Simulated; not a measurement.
```yaml
crystal:
  periodic: [false, false, false]
  atoms:
    - {symbol: F, position_ang: [-0.427730, -0.677786, 1.421714]}
    - {symbol: C, position_ang: [-0.159175, -0.388654, 0.167180]}
    - {symbol: C, position_ang: [-0.179499, 0.892079, -0.387670]}
    - {symbol: O, position_ang: [-0.005279, -1.210173, -0.702146]}
    - {symbol: H, position_ang: [0.821584, 1.310934, -0.540578]}
basis:
  gaussian: {orbitals: aug-cc-pVDZ}
total_charge: 1
magnetization: {spin_polarized: true, initial_magnetization: 1}
hamiltonian: {xc: {name: HF}}
correlation: {active_space: {window: {electrons: 3, orbitals: 2}}}
```

```sh
$ dft run in.yaml --threads 2 --pin off --events-out ev --progress --plain --max-ram 4352MiB
```

(1) How does the program answer? (An estimate is asked.)

Results:

(1) Computed: The program refused the input.
```
Error: invalid value for `correlation.active_space`: it starts from restricted Hartree–Fock orbitals; set hamiltonian.xc: hf without magnetization.spin_polarized
```
